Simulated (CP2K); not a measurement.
# C3H5Cl (allyl chloride) at PM3, part 2 of 2

CP2K 2026.2. Earlier steps stand in the parts before.

## 3. The triplet at the same level

Contents of molecule.xyz:

```xyz
9

C     -0.295350     1.315190    -0.447700
C      0.370210     0.171280    -0.388240
C      0.080190    -0.891510     0.604460
Cl    -0.392790    -2.419870    -0.209260
H     -0.044240     2.079040    -1.173800
H     -1.115830     1.528620     0.230150
H      1.180420    -0.031190    -1.083310
H     -0.740340    -0.613990     1.264520
H      0.957740    -1.137570     1.203200
```

Contents of run.inp:

```
&GLOBAL
  PROJECT run
  RUN_TYPE ENERGY
  PRINT_LEVEL MEDIUM
&END GLOBAL

&FORCE_EVAL
  METHOD QS
  &DFT
    CHARGE 0
    MULTIPLICITY 3
    LSD T
    &QS
      METHOD PM3
      EPS_DEFAULT 1.0E-10
      &SE
        &COULOMB
          CUTOFF [angstrom] 50
          RC_RANGE [angstrom] 0
        &END COULOMB
        &EXCHANGE
          CUTOFF [angstrom] 50
          RC_RANGE [angstrom] 0
        &END EXCHANGE
      &END SE
    &END QS
    &POISSON
      PERIODIC NONE
      POISSON_SOLVER ANALYTIC
    &END POISSON
    &SCF
      SCF_GUESS ATOMIC
      EPS_SCF 1.0E-07
      MAX_SCF 40
      &OT ON
        MINIMIZER CG
        PRECONDITIONER FULL_SINGLE_INVERSE
      &END OT
      &OUTER_SCF
        EPS_SCF 1.0E-07
        MAX_SCF 10
      &END OUTER_SCF
    &END SCF
    &PRINT
      &MOMENTS
        PERIODIC F
        REFERENCE COM
        MAX_MOMENT 1
      &END MOMENTS
      &MO_CUBES
        NLUMO 3
        NHOMO -1
        WRITE_CUBE F
      &END MO_CUBES
      &HIRSHFELD OFF
      &END HIRSHFELD
    &END PRINT
  &END DFT
  &SUBSYS
    &CELL
      ABC [angstrom] 12.3 14.5 12.4
      PERIODIC NONE
    &END CELL
    &TOPOLOGY
      COORD_FILE_NAME molecule.xyz
      COORD_FILE_FORMAT XYZ
      &CENTER_COORDINATES
      &END CENTER_COORDINATES
    &END TOPOLOGY
  &END SUBSYS
&END FORCE_EVAL
```

Launch:

```bash
$ OMP_NUM_THREADS=1 cp2k.psmp -i run.inp -o run.out
```

The program printed:

```text
CP2K| version string:                                       CP2K version 2026.2
 CP2K| Input file name                                                   run.inp

 GLOBAL| Basis set file name                                           BASIS_SET
 GLOBAL| Potential file name                                           POTENTIAL
 GLOBAL| Coordinate file name                                       molecule.xyz
 GLOBAL| Method name                                                        CP2K
 GLOBAL| Project name                                                        run
 GLOBAL| Run type                                                         ENERGY
 GLOBAL| FFT library                                                       FFTW3
 GLOBAL| Diagonalization library                                       ScaLAPACK
 GLOBAL| Global print level                                               MEDIUM
 GLOBAL| Total number of message passing processes                             1
 GLOBAL| Number of threads for this process                                    1
 GLOBAL| CPU model name                                                  UNKNOWN

 CELL| Volume [angstrom^3]:                                          2211.540000
 CELL| Vector a [angstrom]:      12.300     0.000     0.000   |a| =    12.300000
 CELL| Vector b [angstrom]:       0.000    14.500     0.000   |b| =    14.500000
 CELL| Vector c [angstrom]:       0.000     0.000    12.400   |c| =    12.400000
 CELL| Angle (b,c), alpha [degree]:                                    90.000000
 CELL| Angle (a,c), beta  [degree]:                                    90.000000
 CELL| Angle (a,b), gamma [degree]:                                    90.000000
 CELL| Numerically orthorhombic:                                             YES
 CELL| Periodicity                                                          NONE

 GENERATE|  Preliminary Number of Bonds generated:                             0
 GENERATE|  Achieved consistency in connectivity generation.

                                   2008 - 2015

 SEMIEMPIRICAL|                             Coulomb Integral cutoff/taper values
 SEMIEMPIRICAL| Cutoff [a.u.]                                             94.486
 SEMIEMPIRICAL| Taper  [a.u.]                                             94.486
 SEMIEMPIRICAL| Range  [a.u.]                                              0.000

 SEMIEMPIRICAL|                            Exchange Integral cutoff/taper values
 SEMIEMPIRICAL| Cutoff [a.u.]                                             94.486
 SEMIEMPIRICAL| Taper  [a.u.]                                             94.486
 SEMIEMPIRICAL| Range  [a.u.]                                              0.000

 ATOMIC KIND INFORMATION

  1. Atomic kind: C                                     Number of atoms:       3

     Orbital Basis Set                                             Carbon_STO-6G

       Number of orbital shell sets:                                           2
       Number of orbital shells:                                               2
       Number of primitive Cartesian functions:                               12
       Number of Cartesian basis functions:                                    4
       Number of spherical basis functions:                                    4
       Norm type:                                                              2

     AE Potential information for                                         Carbon
       Gaussian exponent of the core charge distribution:               3.373250
       Electronic configuration (s p d ...):                       2   2   0   0

  2. Atomic kind: Cl                                    Number of atoms:       1

     Orbital Basis Set                                           Chlorine_STO-6G

       Number of orbital shell sets:                                           2
       Number of orbital shells:                                               2
       Number of primitive Cartesian functions:                               12
       Number of Cartesian basis functions:                                    4
       Number of spherical basis functions:                                    4
       Norm type:                                                              2

     AE Potential information for                                       Chlorine
       Gaussian exponent of the core charge distribution:               2.040608
       Electronic configuration (s p d ...):                       2   5   0   0

  3. Atomic kind: H                                     Number of atoms:       5

     Orbital Basis Set                                           Hydrogen_STO-6G

       Number of orbital shell sets:                                           1
       Number of orbital shells:                                               1
       Number of primitive Cartesian functions:                                6
       Number of Cartesian basis functions:                                    1
       Number of spherical basis functions:                                    1
       Norm type:                                                              2

     AE Potential information for                                       Hydrogen
       Gaussian exponent of the core charge distribution:              12.500000
       Electronic configuration (s p d ...):                       1   0   0   0

 MOLECULE KIND INFORMATION

 All atoms are their own molecule, skipping detailed information

 TOTAL NUMBERS AND MAXIMUM NUMBERS

  Total number of            - Atomic kinds:                                   3
                             - Atoms:                                          9
                             - Shell sets:                                    13
                             - Shells:                                        13
                             - Primitive Cartesian functions:                 78
                             - Cartesian basis functions:                     21
                             - Spherical basis functions:                     21

  Maximum angular momentum of the orbital basis functions:                     1

 MODULE QUICKSTEP: ATOMIC COORDINATES IN ANGSTROM

   Atom Kind Element         X             Y             Z       Z(eff)     Mass
      1    1 C     6      5.822355      8.735605      5.706940   4.0000  12.0107
      2    1 C     6      6.487915      7.591695      5.766400   4.0000  12.0107
      3    1 C     6      6.197895      6.528905      6.759100   4.0000  12.0107
      4    2 Cl   17      5.724915      5.000545      5.945380   7.0000  35.4530
      5    3 H     1      6.073465      9.499455      4.980840   1.0000   1.0079
      6    3 H     1      5.001875      8.949035      6.384790   1.0000   1.0079
      7    3 H     1      7.298125      7.389225      5.071330   1.0000   1.0079
      8    3 H     1      5.377365      6.806425      7.419160   1.0000   1.0079
      9    3 H     1      7.075445      6.282845      7.357840   1.0000   1.0079

 SCF PARAMETERS         Density guess:                                    ATOMIC
                        --------------------------------------------------------
                        max_scf:                                              40
                        max_scf_history:                                       0
                        max_diis:                                              4
                        --------------------------------------------------------
                        eps_scf:                                        1.00E-07
                        eps_scf_history:                                0.00E+00
                        eps_diis:                                       0.00E+00
                        eps_eigval:                                     1.00E-05
                        --------------------------------------------------------
                        level_shift [a.u.]:                             0.000000
                        --------------------------------------------------------
                        Outer loop SCF in use
                        No variables optimised in outer loop
                        eps_scf                                         1.00E-07
                        max_scf                                               10
                        No outer loop optimization
                        step_size                                       5.00E-01

 PW_GRID| Information for grid number                                          1
 PW_GRID| Cutoff [a.u.]                                                      1.0
 PW_GRID| spherical cutoff:                                                   NO
 PW_GRID|   Bounds   1             -6       5                Points:          12
 PW_GRID|   Bounds   2             -7       7                Points:          15
 PW_GRID|   Bounds   3             -6       5                Points:          12
 PW_GRID| Volume element (a.u.^3)   6.909         Volume (a.u.^3)     14924.2119
 PW_GRID| Grid span                                                    FULLSPACE

 POISSON| Solver                                                        ANALYTIC
 POISSON| Periodicity                                                       NONE

 Extrapolation method: initial_guess

 Spin 1

 Number of electrons:                                                         13
 Number of occupied orbitals:                                                 13
 Number of molecular orbitals:                                                13

 Spin 2

 Number of electrons:                                                         11
 Number of occupied orbitals:                                                 11
 Number of molecular orbitals:                                                11

 Number of orbital functions:                                                 21
 Number of independent orbital functions:                                     21

 SCF WAVEFUNCTION OPTIMIZATION

  ----------------------------------- OT ---------------------------------------
  Minimizer      : CG                  : conjugate gradient
  Preconditioner : FULL_SINGLE_INVERSE : inversion of
                                         H + eS - 2*(Sc)(c^T*H*c+const)(Sc)^T
  Precond_solver : DEFAULT
  Line search    : 2PNT                : 2 energies, one gradient
  stepsize       :    0.08000000                  energy_gap     :    0.08000000
  eps_taylor     :   0.10000E-15                  max_taylor     :             4
  ----------------------------------- OT ---------------------------------------

  Step     Update method      Time    Convergence         Total energy    Change
  ------------------------------------------------------------------------------
     1 OT CG       0.80E-01    0.0     0.21192130       -22.5788032183 -2.26E+01
     - OT LS       0.17E+00    0.0                      -23.9539356221
     2 OT CG       0.17E+00    0.0     0.13234885       -24.0244836818 -1.45E+00
     - OT LS       0.14E+00    0.0                      -24.2095542183
     3 OT CG       0.14E+00    0.0     0.17103706       -24.2138368558 -1.89E-01
     - OT LS       0.14E+00    0.0                      -25.2771800014
[... 71 lines of this table left out ...]
     - OT LS       0.38E+00    0.0                      -27.4083968758
    40 OT CG       0.38E+00    0.0     0.00442152       -27.4084015806 -1.67E-03

  Leaving inner SCF loop after reaching    40 steps.

  Core-core repulsion energy [eV]:                           1402.75684868593976
  Core Hamiltonian energy [eV]:                             -1108.39201967604413
  Two-electron integral energy [eV]:                        -2080.37073062927448
  Electronic energy [eV]:                                   -2148.57738499068137

  Total energy [eV]:                                         -745.82053630474161

  Atomic reference energy [eV]:                               749.03668474167523
  Heat of formation [kcal/mol]:                                74.16615074056458

  outer SCF iter =    1 RMS gradient =   0.44E-02 energy =        -27.4084015806

  ----------------------------------- OT ---------------------------------------
  Minimizer      : CG                  : conjugate gradient
  Preconditioner : FULL_SINGLE_INVERSE : inversion of
                                         H + eS - 2*(Sc)(c^T*H*c+const)(Sc)^T
  Precond_solver : DEFAULT
  Line search    : 2PNT                : 2 energies, one gradient
  stepsize       :    0.08000000                  energy_gap     :    0.08000000
  eps_taylor     :   0.10000E-15                  max_taylor     :             4
  ----------------------------------- OT ---------------------------------------

  Step     Update method      Time    Convergence         Total energy    Change
  ------------------------------------------------------------------------------
     1 OT CG       0.80E-01    0.0     0.00809749       -27.4100381708 -1.64E-03
     - OT LS       0.32E+00    0.0                      -27.4124332210
     2 OT CG       0.32E+00    0.0     0.00636558       -27.4166276923 -6.59E-03
     - OT LS       0.41E+00    0.0                      -27.4212128397
     3 OT CG       0.41E+00    0.0     0.00528545       -27.4214489547 -4.82E-03
     - OT LS       0.33E+00    0.0                      -27.4236030272
[... 47 lines of this table left out ...]
     - OT LS       0.39E+00    0.0                      -27.4252628632
    28 OT CG       0.39E+00    0.0     0.00000007       -27.4252628632 -1.26E-12

  *** SCF run converged in    28 steps ***

  Core-core repulsion energy [eV]:                           1402.75684868593976
  Core Hamiltonian energy [eV]:                             -1110.66575705139417
  Two-electron integral energy [eV]:                        -2076.74089354146054
  Electronic energy [eV]:                                   -2149.03620382212466

  Total energy [eV]:                                         -746.27935513618468

  Atomic reference energy [eV]:                               749.03668474167523
  Heat of formation [kcal/mol]:                                63.58553629359584

  outer SCF iter =    2 RMS gradient =   0.65E-07 energy =        -27.4252628632
  outer SCF loop converged in   2 iterations or  134 steps

 POPULATION ANALYSIS

 # Atom  Element  Kind  Atomic population (alpha,beta)   Net charge  Spin moment
      1     C        1           2.655359     1.497822    -0.153181     1.157537
      2     C        1           2.618240     1.541161    -0.159401     1.077079
      3     C        1           1.960216     2.072269    -0.032484    -0.112053
      4     Cl       2           3.568733     3.501833    -0.070566     0.066901
      5     H        3           0.415661     0.496307     0.088031    -0.080646
      6     H        3           0.418126     0.496835     0.085039    -0.078709
      7     H        3           0.407824     0.484527     0.107650    -0.076703
      8     H        3           0.472153     0.464588     0.063259     0.007566
      9     H        3           0.483687     0.444659     0.071654     0.039029
 # Total charge and spin        13.000000    11.000000     0.000000

 SE_DIPOLE| Dipole type                                             non-periodic
 SE_DIPOLE| Moment [a.u.]          -0.16052529      -0.45472275      -0.25520643
 SE_DIPOLE| Moment [Debye]         -0.40801456      -1.15578984      -0.64866998
 SE_DIPOLE| Derivative [a.u.]       0.00000000       0.00000000       0.00000000

 *** WARNING in qs_scf_post_se.F:140 :: Printing of MO cube files not ***
 *** implemented for Semi-Empirical method.                           ***

 ENERGY| Total FORCE_EVAL ( QS ) energy [hartree]            -27.425262863151907

 MEMORY| Estimated peak process memory [MiB]                                 139

 -------------------------------------------------------------------------------
 ----                             MULTIGRID INFO                            ----
 -------------------------------------------------------------------------------
 total grid count     :           930              cutoff [a.u.]            1.00

 -------------------------------------------------------------------------------
 -                                                                             -
 -                                T I M I N G                                  -
 -                                                                             -
 -------------------------------------------------------------------------------
 SUBROUTINE                       CALLS  ASD         SELF TIME        TOTAL TIME
                                MAXIMUM       AVERAGE  MAXIMUM  AVERAGE  MAXIMUM
 CP2K                                 1  1.0    0.002    0.002    1.028    1.028
 qs_energies                          1  2.0    0.000    0.000    1.021    1.021
 scf_env_do_scf                       1  3.0    0.000    0.000    1.018    1.018
 scf_env_do_scf_inner_loop          134  4.0    0.006    0.006    1.001    1.001
 qs_scf_new_mos                     134  5.0    0.000    0.000    0.902    0.902
 qs_scf_loop_do_ot                  134  6.0    0.001    0.001    0.902    0.902
 ot_scf_mini                        134  7.0    0.001    0.001    0.839    0.839
 dbcsr_multiply_generic            3726 10.0    0.050    0.050    0.771    0.771
 ot_mini                            134  8.0    0.001    0.001    0.428    0.428
 qs_ot_get_derivative               136  9.0    0.000    0.000    0.385    0.385
 make_m2s                          7452 11.0    0.024    0.024    0.326    0.326
 qs_ot_get_p                        272  8.0    0.001    0.001    0.297    0.297
 qs_ot_get_derivative_diag          103 10.0    0.001    0.001    0.220    0.220
 multiply_cannon                   3726 11.0    0.129    0.129    0.211    0.211
 make_images                       7452 12.0    0.062    0.062    0.174    0.174
 -------------------------------------------------------------------------------

 -------------------------------------------------------------------------------
```

It took 1.2 s on 1 thread of Arm Neoverse V2, shared host.

## 4. Outcome

What follows sums up all 2 parts.

At PM3:

| quantity | value |
| --- | --- |
| singlet: total energy | -27.52035 Eh |
| singlet: dipole moment | 1.57 D |
| singlet: HOMO energy | -10.36 eV |
| singlet: LUMO energy | 0.44 eV |
| singlet: HOMO–LUMO gap | 10.80 eV |
| singlet: heat of formation | 3.9 kcal/mol |
| triplet: total energy | -27.42526 Eh |
| triplet: dipole moment | 1.39 D |
| triplet: heat of formation | 63.6 kcal/mol |
| vertical energy of the triplet above the singlet | 2.587 eV |

In words: At this shape the triplet lies 2.59 eV (250 kJ/mol) above the singlet.
